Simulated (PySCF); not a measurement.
Task: Give a PBE0-D3(BJ)/def2-TZVP geometry of 1,3,5-trioxane, `C1OCOCO1`.

Result: 
```xyz
12
C3H6O3 angstrom
C      1.307    0.082   -0.144
O      0.748    0.736    0.958
C     -0.634    0.850    0.782
O     -1.232   -0.402    0.601
C     -0.650   -1.042   -0.497
O      0.733   -1.179   -0.336
H      2.367   -0.061    0.055
H      1.160    0.696   -1.051
H     -0.843    1.488   -0.096
H     -1.050    1.291    1.686
H     -0.858   -0.464   -1.415
H     -1.077   -2.041   -0.566
```

Orientation and origin are arbitrary. Atoms count from 1 in this order. All 6 C–O bonds measure 1.398 to 1.399 Å. The 6-membered ring C1–O2–C3–O4–C5–O6 has internal angles of 109.5° to 111.5° (sum 663°, against 720° for a flat polygon); it is puckered, 0.22 Å rms from its mean plane, widest ring torsion 57°. Of the pairs four or more bonds apart, H9···H11 is among the closest relative to their van der Waals radii: 2.36 Å, 98 % of the sum of Bondi's values.

Bonds between heavy atoms (Å): C1–O2 1.399, O2–C3 1.398, C3–O4 1.399, O4–C5 1.398, C5–O6 1.399, C1–O6 1.398.

Computed with PySCF, PBE0-D3(BJ)/def2-TZVP geometry optimisation, gas phase.

Point group: C3v (tolerance 0.08 Å). Whether it is a minimum is left open (no frequencies). The numbers are those of one conformer (O6–C1–O2–C3 -57°, C1–O2–C3–O4 57°, O2–C3–O4–C5 -57°, C3–O4–C5–O6 57°).

The PBE0-D3(BJ)/def2-TZVP geometry optimisation behind this (12 atoms in its input) needed 34 s on 2 threads of AMD EPYC 9R45, with a peak memory of 1.1 GiB. The host was shared with other jobs, which can slow a run.
